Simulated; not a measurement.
A set of cells, compared by their lattice constants.

Cell A: Ga2Au (Fm-3m), 3 atoms in the cell, k-point mesh 14×14×14 on the run's own vectors.
```
AuGa2
1.0
    0.00000     3.10621     3.10621
    3.10621     0.00000     3.10621
    3.10621     3.10621     0.00000
Ga Au
2 1
Cartesian
  1.55310   1.55310   1.55310
  4.65931   4.65931   4.65931
  0.00000   0.00000   0.00000
```

Cell B: In2Au (Fm-3m), 3 atoms in the cell; this is a cell whose start was taken from, or built on, an entry of a structure database, and that this text hasn't matched to a measured one, k-point mesh 12×12×12 on the run's own vectors.
```xyz
3
Lattice="0.0000 3.3461 3.3461 3.3461 0.0000 3.3461 3.3461 3.3461 0.0000" Properties=species:S:1:pos:R:3 pbc="T T T"
In     5.0191     5.0191     5.0191
In     1.6730     1.6730     1.6730
Au     0.0000     0.0000     0.0000
```

Computed with an electronic-structure code (plane waves, PAW), its PAW set soft_1. Each column's cells are at rest at that level. The structures are the rest points that the relaxations reached, not proven lowest. The meshes named are those of the closing points. Distinct lengths of the conventional cell; for sheets those of the run's cell.

Values (Å):

| system | PBE |
|---|---|
| A | 6.212 |
| B | 6.692 |

With PBE the first length of B exceeds that of A by 0.48 Å.

The program is a code for electronic structure.
